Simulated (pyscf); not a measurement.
## Substitution at O: HO–SiH₂–OH (SMILES O[SiH2]O) + H• (SMILES [H]) -> HO–SiH₂• (SMILES O[SiH2]) + H₂O (SMILES O)

Gas phase, doublet surface, charge 0. Bonds broken: Si2–O7. Bonds formed: H4–O7. Optimised with ωB97X-D3(BJ)/def2-SVP in PySCF. MP2 and CC: frozen core, UHF for open shells. ΔMP2 is the change of the MP2 total energy from the triple- to the quadruple-zeta basis.

Transition state (Å):

```xyz
8

O      0.3859     1.0105    -0.1049
Si    -0.0284    -0.5944    -0.0576
H      0.0309     1.5094     0.6404
H     -1.6532    -0.7843     0.1607
H      0.3426    -1.1079    -1.4124
H      0.6659    -1.4367     0.9576
O     -1.6414    -0.0954     1.3162
H     -1.7035    -0.8626     1.9119
```

One imaginary mode, 1016i cm⁻¹; descent along it reached the two sides named, in the forms told below.

```csv
bond,change,reactant side (Å),saddle,product side
Si2–O7,breaks,1.663,2.177,3.3
H4–O7,forms,3.4,1.345,0.966
```

Electronic energies relative to the separated reactants (eV):

| level | barrier | reaction energy | reverse barrier |
|---|---|---|---|
| ωB97X-D3(BJ)/def2-TZVP | 1.32 | +0.57 | 0.76 |
| PBE/def2-TZVP | 0.97 | +0.35 | 0.62 |
| r²SCAN/def2-TZVP | 1.07 | +0.42 | 0.64 |
| B3LYP-D3(BJ)/def2-TZVP | 1.16 | +0.39 | 0.77 |
| PBE0-D3(BJ)/def2-TZVP | 1.18 | +0.44 | 0.75 |
| M06-2X/def2-TZVP | 1.50 | +0.56 | 0.94 |
| ωB97M-D3(BJ)/def2-TZVP | 1.35 | +0.55 | 0.80 |
| HF/def2-TZVP | 2.18 | +0.70 | 1.48 |
| MP2/def2-QZVPP | 1.73 | +0.62 | 1.11 |
| CCSD/def2-TZVPP | 1.47 | +0.43 | 1.05 |
| CCSD(T)/def2-TZVPP | 1.41 | +0.45 | 0.96 |
| CCSD(T)/def2-TZVPP + ΔMP2(QZVPP) | 1.41 | +0.45 | 0.97 |

With CCSD(T)/def2-TZVPP + ΔMP2(QZVPP) energies and thermal terms (ideal gas, 1 atm, RRHO with modes under 100 cm⁻¹ raised to 100, one conformer, R ln 2 for rigid chiral ones), in eV:

```csv
T (K),ΔH‡,ΔG‡,ΔH,ΔG
298,1.46,1.75,+0.58,+0.41
600,1.43,2.05,+0.54,+0.26
900,1.40,2.37,+0.48,+0.13
1200,1.38,2.69,+0.43,+0.02
```

On the product side the descent ends in a complex, 0.30 eV under the separated species and 1.06 eV under the saddle at ωB97X-D3(BJ)/def2-TZVP. At the saddle there is also a short H–Si contact that neither side keeps. The same reactants have a lower exit, to HO–SiH•–OH + H₂ (barrier +0.31 eV at ωB97M-D3(BJ), against +1.35 eV here). This is the saddle that the search found; another between the same sides may lie lower. The angle at the attacked O is 49° (front-side attack). The CCSD(T) − MP2 part came from the unnamed code, without density fitting, on the same reference.
